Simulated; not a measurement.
**Molecular dynamics of CH2S2**

The input (input.yaml):

```yaml
crystal:
  periodic: [false, false, false]
  atoms:
    - { symbol: H, position_ang: [0.014845, 0.133045, -2.160495] }
    - { symbol: H, position_ang: [-0.117057, 0.406043, -2.86724] }
    - { symbol: S, position_ang: [-0.608077, 0.833257, 2.68916] }
    - { symbol: C, position_ang: [0.033454, -0.178401, 1.675018] }
    - { symbol: S, position_ang: [0.676835, -1.193844, 0.663557] }
basis:
  gaussian: { orbitals: def2-SVP }
hamiltonian:
  xc: pbe
md:
  timestep: 0.5
  n_steps: 500
  ensemble: nve
  temperature: 500.0
  initial_velocities: maxwell_boltzmann
  seed: 480441
  masses: [{ species: H, mass: 2.014 }]
```

Run as:

```bash
$ dft run input.yaml --threads 1 --pin off --max-ram 2048MiB --backend cpu --events-out ev --progress --plain --runs-dir out
```

It starts from a relaxed structure.

Output, in part (step lines, the closing report, with atoms numbered from 0):

```
md step     0: t =     0.00 fs  T =   500.0 K  F+E_penalty+E_count = -22721.41484479 eV  E_kin = 0.193890 eV  conserved = -22721.22095479 eV  (23 SCF iters)
md step     1: t =     0.50 fs  T =   494.2 K  F+E_penalty+E_count = -22721.41250851 eV  E_kin = 0.191622 eV  conserved = -22721.22088698 eV  (25 SCF iters)
md step     2: t =     1.00 fs  T =   478.4 K  F+E_penalty+E_count = -22721.40627507 eV  E_kin = 0.185511 eV  conserved = -22721.22076445 eV  (25 SCF iters)
md step     3: t =     1.50 fs  T =   457.4 K  F+E_penalty+E_count = -22721.39798809 eV  E_kin = 0.177361 eV  conserved = -22721.22062700 eV  (25 SCF iters)
md step     4: t =     2.00 fs  T =   436.5 K  F+E_penalty+E_count = -22721.38976982 eV  E_kin = 0.169261 eV  conserved = -22721.22050833 eV  (25 SCF iters)
md step     5: t =     2.50 fs  T =   420.5 K  F+E_penalty+E_count = -22721.38347701 eV  E_kin = 0.163045 eV  conserved = -22721.22043204 eV  (25 SCF iters)
md step     6: t =     3.00 fs  T =   412.4 K  F+E_penalty+E_count = -22721.38031346 eV  E_kin = 0.159903 eV  conserved = -22721.22041074 eV  (25 SCF iters)
md step     7: t =     3.50 fs  T =   413.0 K  F+E_penalty+E_count = -22721.38061530 eV  E_kin = 0.160168 eV  conserved = -22721.22044755 eV  (25 SCF iters)
[... lines left out ...]
md step   497: t =   248.50 fs  T =   425.9 K  F+E_penalty+E_count = -22721.38611773 eV  E_kin = 0.165166 eV  conserved = -22721.22095211 eV  (26 SCF iters)
md step   498: t =   249.00 fs  T =   424.5 K  F+E_penalty+E_count = -22721.38552114 eV  E_kin = 0.164601 eV  conserved = -22721.22092048 eV  (25 SCF iters)
md step   499: t =   249.50 fs  T =   412.6 K  F+E_penalty+E_count = -22721.38077974 eV  E_kin = 0.159989 eV  conserved = -22721.22079033 eV  (25 SCF iters)
md step   500: t =   250.00 fs  T =   395.6 K  F+E_penalty+E_count = -22721.37401955 eV  E_kin = 0.153420 eV  conserved = -22721.22059935 eV  (24 SCF iters)
Total energy: -22721.37404331 eV, -834.9950949912 hartree
Atom 0 at    -1.305879     2.189247    -1.124439 Å, force     0.435908    -1.030603    -0.358207 eV/Å
Atom 1 at    -1.579153     2.834740    -0.897517 Å, force    -0.438618     1.036065     0.352057 eV/Å
Atom 2 at    -0.653416     0.949945     2.188878 Å, force     0.215965    -0.433947    -0.279211 eV/Å
Atom 3 at     0.095381    -0.299943     1.574127 Å, force    -0.075162     0.276784     0.289760 eV/Å
Atom 4 at     0.873789    -1.546738     1.012815 Å, force    -0.138094     0.151700    -0.004399 eV/Å
Dipole moment:     0.005689    -0.005686     0.003958 e Å
```

The steps, from the saved trajectory:

```json
{"time (fs)": "0.0", "T (K)": "500", "potential energy less start (eV)": "0.000", "conserved less start (meV/atom)": "0.00"}
{"time (fs)": "8.0", "T (K)": "340", "potential energy less start (eV)": "0.062", "conserved less start (meV/atom)": "0.11"}
{"time (fs)": "16.0", "T (K)": "251", "potential energy less start (eV)": "0.097", "conserved less start (meV/atom)": "0.04"}
{"time (fs)": "24.0", "T (K)": "182", "potential energy less start (eV)": "0.124", "conserved less start (meV/atom)": "0.09"}
{"time (fs)": "32.0", "T (K)": "315", "potential energy less start (eV)": "0.072", "conserved less start (meV/atom)": "0.04"}
{"time (fs)": "40.0", "T (K)": "447", "potential energy less start (eV)": "0.021", "conserved less start (meV/atom)": "0.03"}
{"time (fs)": "48.0", "T (K)": "393", "potential energy less start (eV)": "0.042", "conserved less start (meV/atom)": "0.09"}
{"time (fs)": "56.0", "T (K)": "297", "potential energy less start (eV)": "0.079", "conserved less start (meV/atom)": "0.03"}
{"time (fs)": "64.0", "T (K)": "152", "potential energy less start (eV)": "0.136", "conserved less start (meV/atom)": "0.12"}
{"time (fs)": "72.0", "T (K)": "270", "potential energy less start (eV)": "0.089", "conserved less start (meV/atom)": "0.01"}
{"time (fs)": "80.0", "T (K)": "338", "potential energy less start (eV)": "0.063", "conserved less start (meV/atom)": "0.11"}
{"time (fs)": "88.0", "T (K)": "471", "potential energy less start (eV)": "0.011", "conserved less start (meV/atom)": "0.00"}
{"time (fs)": "96.0", "T (K)": "281", "potential energy less start (eV)": "0.085", "conserved less start (meV/atom)": "0.10"}
{"time (fs)": "104.0", "T (K)": "200", "potential energy less start (eV)": "0.117", "conserved less start (meV/atom)": "0.06"}
{"time (fs)": "112.0", "T (K)": "245", "potential energy less start (eV)": "0.099", "conserved less start (meV/atom)": "0.08"}
{"time (fs)": "120.0", "T (K)": "304", "potential energy less start (eV)": "0.076", "conserved less start (meV/atom)": "0.06"}
{"time (fs)": "128.0", "T (K)": "406", "potential energy less start (eV)": "0.037", "conserved less start (meV/atom)": "0.02"}
{"time (fs)": "136.0", "T (K)": "346", "potential energy less start (eV)": "0.060", "conserved less start (meV/atom)": "0.10"}
{"time (fs)": "144.0", "T (K)": "215", "potential energy less start (eV)": "0.110", "conserved less start (meV/atom)": "0.02"}
{"time (fs)": "152.0", "T (K)": "168", "potential energy less start (eV)": "0.129", "conserved less start (meV/atom)": "0.13"}
{"time (fs)": "160.0", "T (K)": "396", "potential energy less start (eV)": "0.040", "conserved less start (meV/atom)": "0.00"}
{"time (fs)": "168.0", "T (K)": "309", "potential energy less start (eV)": "0.075", "conserved less start (meV/atom)": "0.11"}
{"time (fs)": "176.0", "T (K)": "358", "potential energy less start (eV)": "0.055", "conserved less start (meV/atom)": "0.01"}
{"time (fs)": "184.0", "T (K)": "248", "potential energy less start (eV)": "0.098", "conserved less start (meV/atom)": "0.08"}
{"time (fs)": "192.0", "T (K)": "163", "potential energy less start (eV)": "0.131", "conserved less start (meV/atom)": "0.07"}
{"time (fs)": "200.0", "T (K)": "294", "potential energy less start (eV)": "0.080", "conserved less start (meV/atom)": "0.06"}
{"time (fs)": "208.0", "T (K)": "406", "potential energy less start (eV)": "0.037", "conserved less start (meV/atom)": "0.07"}
{"time (fs)": "216.0", "T (K)": "356", "potential energy less start (eV)": "0.056", "conserved less start (meV/atom)": "0.01"}
{"time (fs)": "224.0", "T (K)": "196", "potential energy less start (eV)": "0.118", "conserved less start (meV/atom)": "0.11"}
{"time (fs)": "232.0", "T (K)": "209", "potential energy less start (eV)": "0.113", "conserved less start (meV/atom)": "0.02"}
{"time (fs)": "240.0", "T (K)": "204", "potential energy less start (eV)": "0.115", "conserved less start (meV/atom)": "0.13"}
{"time (fs)": "248.0", "T (K)": "415", "potential energy less start (eV)": "0.033", "conserved less start (meV/atom)": "0.01"}
```

All steps were run. The conserved energy stayed within 0.13 meV per atom of its start (net change 0.071 meV per atom), so the integration is sound. The temperature averaged 0.58 of the 500 K drawn at the start: a run that starts near a minimum puts about half its kinetic energy into the potential. A run of 0.25 ps of so small a system gives no equilibrium averages.

The same pairs are bonded in the first frame and the last. Pairs count as bonded within 1.25 times the sum of covalent radii (0.12 Å more for H–H).

Last frame:

```xyz
5
Properties=species:S:1:pos:R:3
H -1.306 2.189 -1.124
H -1.579 2.835 -0.897
S -0.653 0.950 2.189
C 0.095 -0.300 1.574
S 0.874 -1.547 1.013
```

The run took 8 min on 1 thread of Arm Neoverse V1, with other jobs on the host, peak memory 0.1 GiB.
